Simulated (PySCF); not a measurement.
PySCF input:

```python
from pyscf import gto, scf, dft

mol = gto.M(
    atom='''
    O    -1.05073224   -0.47616366   -0.00735618
    C    -0.07562986    0.30382496    0.00787443
    O     1.15136738    0.07188593   -0.00312174
    H    -0.35130198    1.41127208    0.03657684
    ''',
    basis='def2-tzvpd',
    charge=-1,
    spin=0,
    verbose=4,
)

mf = dft.RKS(mol, xc='m06l').density_fit(auxbasis='def2-universal-jkfit')
mf.grids.level = 4
mf.conv_tol = 1e-9
mf.max_cycle = 100
mf.max_memory = 1500
mf.kernel()
if not mf.converged:
    mf = mf.newton()
    mf.kernel(mf.make_rdm1())
mf.analyze()
```

Q: Which total energy does the run end on?

A: -189.25522 Eh (M06-L/def2-TZVPD).
